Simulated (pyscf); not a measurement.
HO–Hf(OH)(F)–F + hydrogen (H₂) → water (H₂O) + HO–HfH(F)–F, a four-centre exchange (singlet surface; Hf–O, H–H broken, H–O, H–Hf formed). PySCF, gas phase, ωB97X-D3(BJ)/def2-SVP geometries. Energies in eV from the separated reactants.

GFN2-xTB: tblite. 

In single points GFN2-xTB puts the saddle at 0.09 eV and the reaction energy at -0.48 eV. Should these be trusted to within a few kcal/mol? Compare with ωB97M-D3(BJ)/def2-TZVP.

ωB97M-D3(BJ)/def2-TZVP gives ΔE‡ = 1.37 eV and ΔE = +1.54 eV. GFN2-xTB lies 1.28 eV under it in the barrier and 2.02 eV under it in the reaction energy, so on this step it does not hold to within 0.13 eV. ωB97M-D3(BJ)/def2-TZVP has limits of its own. On the product side the descent ends in an adduct with a Hf–O contact, 0.81 eV under the separated species and 0.54 eV under the saddle at ωB97X-D3(BJ)/def2-TZVP. At ωB97M-D3(BJ) the saddle lies under the separated products, which points to a path from their complex (located at ωB97X-D3(BJ) alone), and parting the products costs more than the saddle. What is counted as broken (Hf–O) persists as a longer contact in the product adduct; parting that adduct is a step of its own. At the saddle there is also a short H–Hf contact that neither side keeps. This is the saddle that the search found; another between the same sides may lie lower. In the def2 sets elements past Kr carry core potentials, without spin-orbit coupling.
